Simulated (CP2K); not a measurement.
**C3H6FN (SMILES C=C(N)CF): GFN1-xTB**

What is the energy change on altering one bond length of C3H6FN at GFN1-xTB? 

The results are computed with CP2K 2026.2.

3 further runs of the same task are left out: 1 that didn't finish, 2 set aside as unsound or not needed.

## 1. Starting point

C3H6FN has 11 atoms, charge 0, and is taken as a singlet. As SMILES, `C=C(N)CF`. The coordinates come from a GFN2-xTB relaxation. This is one conformer, not always the lowest.

Bond lengths: C1–C2 1.331 Å, C2–N3 1.384 Å, C2–C4 1.506 Å, C4–F5 1.380 Å, C1–H6 1.075 Å, C1–H7 1.073 Å, N3–H8 1.009 Å, N3–H9 1.008 Å, C4–H10 1.097 Å, C4–H11 1.092 Å. Some angles: C1–C2–N3 124.4°, C1–C2–C4 121.9°, N3–C2–C4 113.6°, C2–C4–F5 110.6°, C2–C1–H6 121.4°, C2–C1–H7 121.6°, C2–N3–H8 115.0°, C2–N3–H9 115.2°, C2–C4–H10 110.9°, C2–C4–H11 111.6°.

## 2. Energy and forces at GFN1-xTB

Contents of calc.inp:

```
&GLOBAL
    PROJECT calc
    RUN_TYPE ENERGY_FORCE
    PRINT_LEVEL MEDIUM
&END

&FORCE_EVAL
    METHOD Quickstep
    &DFT
        CHARGE 0
        MULTIPLICITY 1
        &QS
            METHOD XTB
            EPS_DEFAULT 1.0E-10
            &XTB
                GFN_TYPE 1
                CHECK_ATOMIC_CHARGES F
            &END
        &END
        &POISSON
            PERIODIC NONE
            POISSON_SOLVER ANALYTIC
        &END
        &SCF
            SCF_GUESS ATOMIC
            EPS_SCF 1.0E-06
            MAX_SCF 150
            &DIAGONALIZATION
                ALGORITHM STANDARD
            &END
            &MIXING
                METHOD BROYDEN_MIXING
                ALPHA 0.4
                NBUFFER 8
            &END
        &END
        &PRINT
            &MOMENTS
                PERIODIC F
                REFERENCE COM
                MAX_MOMENT 1
            &END
            &MO ON
                ENERGIES T
                OCCUPATION_NUMBERS T
                NDIGITS 6
                &EACH
                    QS_SCF 0
                &END
                ADD_LAST NUMERIC
            &END
            &HIRSHFELD OFF
            &END
        &END
    &END
    &SUBSYS
        &CELL
            ABC [angstrom] 18.6 19.9 19.7
            PERIODIC NONE
        &END
        &COORD
            UNIT bohr
            C     -1.4417288     2.4247454     0.2508233
            C     -0.1429389     0.3338957    -0.2631633
            N      1.0575096    -0.1366650    -2.5383557
            C     -0.0235460    -1.8472640     1.5599500
            F      2.4430001    -2.6278154     1.8945071
            H     -1.5588729     3.9529291    -1.0832477
            H     -2.4580991     2.6442182     1.9918280
            H      2.5399431    -1.3311609    -2.4346853
            H      1.3876070     1.3990587    -3.6148949
            H     -1.0516515    -3.4864880     0.8184971
            H     -0.7512228    -1.3254350     3.4187791
        &END
        &TOPOLOGY
            &CENTER_COORDINATES
            &END
        &END
    &END
    &PRINT
        &FORCES ON
        &END
    &END
&END
```

Run with:

```sh
OMP_NUM_THREADS=1 cp2k.psmp -i calc.inp -o calc.out
```

The log of the run:

```text
CP2K| version string:                                       CP2K version 2026.2
[...]
 GLOBAL| Method name                                                        CP2K
[...]
 GLOBAL| Run type                                                   ENERGY_FORCE
[...]
                             - Atoms:                                         11
[...]
                             - Spherical basis functions:                     32
[...]
 Number of electrons:                                                         30
[...]
     1 NoMix/Diag. 0.40E+00    0.0     0.44391617       -17.8409388092 -1.78E+01
[...]
    48 Broy./Diag. 0.40E+00    0.0     0.00000045       -17.9048064516 -9.48E-09
  *** SCF run converged in    48 steps ***
[...]
 TB_DIPOLE| Moment [Debye]         -0.71559472       0.38484280      -0.95772540
 TB_DIPOLE| Derivative [a.u.]       0.00000000       0.00000000       0.00000000
[...]
 ENERGY| Total FORCE_EVAL ( QS ) energy [hartree]            -17.904806422008338
 FORCES| Atomic forces [hartree/bohr]
 FORCES|   Atom     x               y               z               |f|
 FORCES|      1  9.71734949E-04 -3.24173280E-04 -2.89152626E-03   3.06761817E-03
 FORCES|      2  2.86874901E-03 -4.97715771E-03  2.43890711E-03   6.24100054E-03
 FORCES|      3  2.68192012E-04 -4.66744871E-04 -1.31370325E-03   1.41971616E-03
 FORCES|      4  2.15553050E-03 -1.08491929E-03 -1.43358467E-03   2.80687132E-03
 FORCES|      5 -2.55314775E-03  2.42226858E-03 -2.49146931E-03   4.31200276E-03
 FORCES|      6 -1.07207051E-03  3.03942493E-03 -2.45828757E-03   4.05346973E-03
 FORCES|      7 -1.18904642E-03  8.01365695E-04  3.90484004E-03   4.15978294E-03
 FORCES|      8 -7.08522089E-04  4.41192937E-04  1.66781190E-03   1.86500705E-03
 FORCES|      9  3.25320514E-04  6.82638495E-04  7.11059728E-04   1.03799551E-03
 FORCES|     10 -5.05943677E-04 -4.62914993E-04  2.94817279E-04   7.46449277E-04
 FORCES|     11 -5.60796556E-04 -7.09804852E-05  1.57113500E-03   1.66972938E-03
 FORCES| Sum    -1.50378841E-16 -1.05533529E-16 -1.12757026E-16
 FORCES| Total atomic force                                       2.15558040E-16
[...]
```

It took 0.38 s on 1 thread of Arm Neoverse V1, shared host.

## 3. The distorted shape at the same level

Contents of mol.inp:

```
&FORCE_EVAL
  METHOD Quickstep
  &DFT
    &QS
      METHOD XTB
      EPS_DEFAULT 1.0E-10
      &XTB
        GFN_TYPE 1
        CHECK_ATOMIC_CHARGES F
      &END
    &END
    &POISSON
      PERIODIC NONE
      POISSON_SOLVER ANALYTIC
    &END
    &SCF
      SCF_GUESS ATOMIC
      EPS_SCF 1.0E-06
      MAX_SCF 150
      &DIAGONALIZATION
        ALGORITHM STANDARD
      &END
      &MIXING
        METHOD BROYDEN_MIXING
        ALPHA 0.4
        NBUFFER 8
      &END
    &END
    &PRINT
      &MOMENTS
        PERIODIC F
        REFERENCE COM
        MAX_MOMENT 1
      &END
      &MO ON
        ENERGIES T
        OCCUPATION_NUMBERS T
        NDIGITS 6
        &EACH
          QS_SCF 0
        &END
        ADD_LAST NUMERIC
      &END
      &HIRSHFELD OFF
      &END
    &END
  &END
  &SUBSYS
    &CELL
      ABC 19.1 19.9 19.7
      PERIODIC NONE
    &END
    &COORD
      UNIT bohr
      C     -2.3311907     3.1414448     0.1886211
      C     -1.0324008     1.0505951    -0.3253655
      N      0.1680477     0.5800344    -2.6005579
      C     -0.9130079    -1.1305646     1.4977478
      F      1.5535382    -1.9111159     1.8323049
      H     -2.4483348     4.6696285    -1.1454499
      H     -3.3475610     3.3609176     1.9296258
      H      2.5399431    -1.3311609    -2.4346853
      H      0.4981450     2.1157582    -3.6770971
      H     -1.9411134    -2.7697886     0.7562949
      H     -1.6406848    -0.6087356     3.3565769
    &END
    &TOPOLOGY
      &CENTER_COORDINATES
      &END
    &END
  &END
  &PRINT
    &FORCES ON
    &END
  &END
&END

&GLOBAL
  PROJECT mol
  RUN_TYPE ENERGY_FORCE
  PRINT_LEVEL MEDIUM
&END
```

Run with:

```sh
OMP_NUM_THREADS=1 cp2k.psmp -i mol.inp -o mol.out
```

The log of the run:

```text
CP2K| version string:                                       CP2K version 2026.2
[...]
 GLOBAL| Method name                                                        CP2K
[...]
 GLOBAL| Run type                                                   ENERGY_FORCE
[...]
                             - Atoms:                                         11
[...]
                             - Spherical basis functions:                     32
[...]
 Number of electrons:                                                         30
[...]
     1 NoMix/Diag. 0.40E+00    0.0     0.76458300       -17.7158677163 -1.77E+01
[...]
    41 Broy./Diag. 0.40E+00    0.0     0.00000032       -17.8037337164  2.34E-07
  *** SCF run converged in    41 steps ***
[...]
 TB_DIPOLE| Moment [Debye]         -0.65118232       0.32133871      -0.79965715
 TB_DIPOLE| Derivative [a.u.]       0.00000000       0.00000000       0.00000000
[...]
 ENERGY| Total FORCE_EVAL ( QS ) energy [hartree]            -17.803733803457494
 FORCES| Atomic forces [hartree/bohr]
 FORCES|   Atom     x               y               z               |f|
 FORCES|      1  1.51593496E-03  2.57603819E-03 -3.60774092E-03   4.68506415E-03
 FORCES|      2  1.68685644E-02 -1.20017121E-02 -3.66519382E-03   2.10243479E-02
 FORCES|      3  5.12525220E-02 -6.09981178E-02  8.39906515E-03   8.01132678E-02
 FORCES|      4  1.59447040E-03 -1.80366883E-03 -3.06121500E-04   2.42678130E-03
 FORCES|      5 -2.83906349E-03  2.30019419E-03 -2.02941193E-03   4.17967554E-03
 FORCES|      6 -8.79740259E-04  3.27179171E-03 -2.32522922E-03   4.10916717E-03
 FORCES|      7 -2.30789386E-03 -1.60781917E-04  3.22878302E-03   3.97206050E-03
 FORCES|      8 -7.37013731E-02  6.61410734E-02 -1.61540678E-03   9.90411204E-02
 FORCES|      9  9.37524601E-03  1.14935110E-03  1.09034777E-05   9.44544147E-03
 FORCES|     10 -4.08252782E-04 -3.47432002E-04  1.79654638E-04   5.65380508E-04
 FORCES|     11 -4.70414257E-04 -1.26735946E-04  1.73069789E-03   1.79796184E-03
 FORCES| Sum     4.85993624E-16  2.35000821E-17  1.16660154E-16
 FORCES| Total atomic force                                       5.00351524E-16
[...]
```

Run time: 0.38 s. Hardware: 1 thread of Arm Neoverse V1, shared host.

## 4. Outcome

Level: GFN1-xTB.

| quantity | value |
| --- | --- |
| first shape: total energy | -17.90481 Eh |
| first shape: dipole moment (from atomic charges alone) | 1.26 D |
| first shape: HOMO energy | -10.83 eV |
| first shape: dispersion energy | -8.22 kJ/mol |
| first shape: largest force on an atom | 0.321 eV/Å |
| distorted shape: total energy | -17.80373 Eh |
| distorted shape: dipole moment (from atomic charges alone) | 1.08 D |
| distorted shape: HOMO energy | -10.77 eV |
| distorted shape: dispersion energy | -8.87 kJ/mol |
| distorted shape: largest force on an atom | 5.093 eV/Å |
| energy change with the N3–H8 bond stretched from 1.009 to 1.614 Å | 2.750 eV |

What this shows: One bond (distorted shape) is far stretched, which a spin-restricted single reference describes badly. With the N3–H8 bond stretched from 1.009 to 1.614 Å the energy rises by 2.75 eV (265 kJ/mol). The first shape isn't relaxed at this level, so the change isn't measured from a minimum. A restricted reference can't describe the breaking bond well at this length. The largest force (first shape) is 0.32 eV/Å: the shape isn't a stationary point for this species at this level. The dipole (first shape) comes from point charges on the atoms alone, without atomic dipoles, so it is partial. The dipole (distorted shape) comes from point charges on the atoms alone, without atomic dipoles, so it is partial.
